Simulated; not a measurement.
Results of PBEsol-D3(BJ) (PAW) for 1T (CdI2-type) ZrSe2.

Numerical settings: plane-wave cutoff 520 eV, 12×12×6 k mesh (along the axes of the cell as run), Fermi–Dirac smearing 0.01 eV, scalar-relativistic PAW data made under PBE.

The cell is scaled about its equilibrium volume:

Shape and atoms are relaxed at each volume.

| V (Å³/atom) | P (GPa) | c (Å) | a (Å) |
|---|---|---|---|
| 21.695 | 2.16 | 5.748 | 3.616 |
| 22.147 | 1.00 | 5.790 | 3.640 |
| 22.599 | 0.00 | 5.838 | 3.662 |
| 23.051 | -0.85 | 5.890 | 3.682 |
| 23.503 | -1.51 | 5.950 | 3.699 |

Note: the gap of the solid is closed in this run; this level leaves the solid without a gap, although one is measured; the bulk modulus comes from volumes at which shape and atoms were relaxed.
